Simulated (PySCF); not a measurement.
# C4H6, SMILES `C#CCC` (charge 0, multiplicity 1)

Calculation: B3LYP-D3(BJ)/def2-TZVP (PySCF).

```
Property                                        Value
-------------  --------------------------------------
HOMO                                         -7.44 eV
dipole moment                                  0.83 D
LUMO                                          0.65 eV
HOMO–LUMO gap                                 8.10 eV
total energy                             -156.0433 Ha
cost           about 40 core-seconds (a rough figure)
```

Bonded distances (Å): C1–C2 1.200, C1–H5 1.062, C2–C3 1.457, C3–C4 1.534, C3–H6 1.094, C3–H7 1.094, C4–H8 1.090, C4–H9 1.090, C4–H10 1.091. Angles (°): C2–C1–H5 179.7, C1–C2–C3 178.7, C2–C3–C4 112.9, C2–C3–H6 109.0, C2–C3–H7 109.0, C4–C3–H6 109.8, C4–C3–H7 109.8, H6–C3–H7 106.2, C3–C4–H8 110.7, C3–C4–H9 110.7, C3–C4–H10 110.3, H8–C4–H9 108.0, H8–C4–H10 108.5, H9–C4–H10 108.5.
Charge 0, spin multiplicity 1.
